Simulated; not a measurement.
OH, multiplicity 2 (the spin of the measured ground state), most abundant isotopes (1.0078 and 15.9949 u). Constants from fifth-degree fits in 1/R to seven points on the lowest solution found; no spin–orbit coupling, no relativity up to Kr; ω_e x_e and α_e move by some per cent with the fit.

Cores are frozen in the correlated methods.

Programs: an electronic-structure code. Each number belongs to the level named beside it.

Total energies (hartree; each atom in its lowest state at that level) and vibrational constants (cm⁻¹):

```
level               E(OH) at r_e       E(H)        E(O)   ω_e  ω_e x_e
------------------  ------------  ---------  ----------  ----  -------
PBE/def2-TZVPP        -75.683395  -0.499616  -75.009672  3603       80
B3LYP/def2-TZVPP      -75.769845  -0.502154  -75.096275  3706       80
wB97M-V/def2-TZVPP    -75.741852  -0.494111  -75.077171  3755       79
CCSD(T)/def2-QZVPP    -75.662609  -0.499983  -74.994067  3752       85
```

Task: Work out D_e and D₀ in eV.

Result: 
D_e = E(H) + E(O) − E(molecule), times 27.2114 eV; D₀ = D_e − (ω_e/2 − ω_e x_e/4)/8065.54.
- PBE/def2-TZVPP: D_e = 4.738, zero point 0.221, D₀ = 4.517 eV, 0.10 eV from the measured value
- B3LYP/def2-TZVPP: D_e = 4.664, zero point 0.227, D₀ = 4.437 eV, 0.03 eV from the measured value
- wB97M-V/def2-TZVPP: D_e = 4.641, zero point 0.230, D₀ = 4.411 eV, 0.00 eV from the measured value
- CCSD(T)/def2-QZVPP: D_e = 4.587, zero point 0.230, D₀ = 4.357 eV, -0.06 eV from the measured value
Measured D₀ = 4.412 eV [from 0 K enthalpies of formation in NIST CCCBDB]; it holds the spin–orbit terms that these runs lack.
